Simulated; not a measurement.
Debugging a ladder of methods at one geometry of CH₄BO, SMILES CB[O] (unnamed code through its Python package).

`methods.py`
```python
# -*- coding: utf-8 -*-
"""One geometry of CH4BO, method by method."""

import warnings

import dft as az

BASIS = "def2-SVP"


def main():
    warnings.simplefilter("ignore", az.DeckWarning)

    geometry_ang = [
        ("C", [-0.538, 0.3295, -0.1495]),
        ("B", [0.6961, -0.4533, 0.2633]),
        ("O", [1.3818, -1.2497, -0.7392]),
        ("H", [-1.285, -0.3087, -0.5556]),
        ("H", [-0.3118, 1.0983, -0.9677]),
        ("H", [-0.9903, 0.9322, 0.7174]),
        ("H", [1.1085, -0.4162, 1.3856]),
    ]
    system = az.Crystal.molecule()
    for symbol, xyz in geometry_ang:
        system = system.atom(symbol, xyz)

    job = system.calculation().basis(gaussian=BASIS).spin("collinear", total=1)

    methods = ["mp2", "ccsd", "ccsd_t"]
    reports = [job.correlation(m).report for m in methods]
    print(f"Hartree-Fock reference {reports[0]['reference_energy_ev'] / 27.211386246:.6f} Ha")
    best = reports[-1]["free_energy_ev"] - reports[-1]["reference_energy_ev"]
    for method, each in zip(methods, reports):
        gained = each["free_energy_ev"] - each["reference_energy_ev"]
        print(f"{method:8s} total {each['free_energy_ev'] / 27.211386246:.6f} Ha  correlation {gained:9.4f} eV  ({100 * gained / best:.1f} % of the last)")


if __name__ == "__main__":
    main()
```

```console
$ python methods.py
Traceback (most recent call last):
  File "methods.py", line 39, in <module>
    main()
    ~~~~^^
  File "methods.py", line 30, in main
    reports = [job.correlation(m).report for m in methods]
               ^^^^^^^^^^^^^^^^^^^^^^^^^
AttributeError: 'Calculation' object has no attribute 'report'
```

What is wrong, and how is it mended?

The fault: the calculation is never run. Mended:

```diff
--- before
+++ after
@@ -29,3 +29,3 @@
     methods = ["mp2", "ccsd", "ccsd_t"]
-    reports = [job.correlation(m).report for m in methods]
+    reports = [job.correlation(m).run(threads=1).report for m in methods]
     print(f"Hartree-Fock reference {reports[0]['reference_energy_ev'] / 27.211386246:.6f} Ha")
```

With that change:

```console
$ python methods.py
Hartree-Fock reference -139.631072 Ha
mp2      total -140.000994 Ha  correlation  -10.0661 eV  (87.3 % of the last)
ccsd     total -140.043947 Ha  correlation  -11.2349 eV  (97.4 % of the last)
ccsd_t   total -140.054771 Ha  correlation  -11.5295 eV  (100.0 % of the last)
```

Total energies depend on the basis set; only differences at equal settings carry meaning. The geometry is a force-field or estimated start, not a minimum of this method, and the basis set is short of its limit. A lower total doesn't mark the better method: functionals have no common bound, and MP2 and coupled cluster aren't variational. The species is open-shell (spin multiplicity 2). Inner cores stay frozen, so this is valence correlation. The whole script took 18 s on 1 thread of Arm Neoverse V1 (shared host), peak memory 0.32 GiB.

(A comment or docstring line of the script was reworded after the run, the code is as it ran; lines on the test bed's own set-up are left out of the output.)
